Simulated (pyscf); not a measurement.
Structures and frequencies: ωB97X-D3(BJ)/def2-SVP in PySCF.

Q: Estimate the classical barrier height and the reaction energy of H₂C=CH–C≡N + methyl (CH₃•) -> •H₂C–CH(CH₃)–C≡N at ωB97M-D3(BJ)/def2-TZVP. The step runs on the doublet surface, breaks none and forms C–C; take the separated reactants as zero.

A: ΔE‡ = 25.0 kJ/mol, ΔE = -107.7 kJ/mol. Zero-point energy shifts the barrier by +8.8 kJ/mol. It is an addition, with an imaginary mode of 489i cm⁻¹. The same reactants can also give the more stable H₃C–CH₂–CH•–C≡N (reaction energy -155.8 kJ/mol at ωB97M-D3(BJ)/def2-TZVP); no saddle was found for that addition, so its barrier is not known here. •H₂C–CH(CH₃)–C≡N lies 48.0 kJ/mol over its isomer H₃C–CH₂–CH•–C≡N (electronic energy, ωB97M-D3(BJ)/def2-TZVP). This is the saddle that the search found; another between the same sides may lie lower.
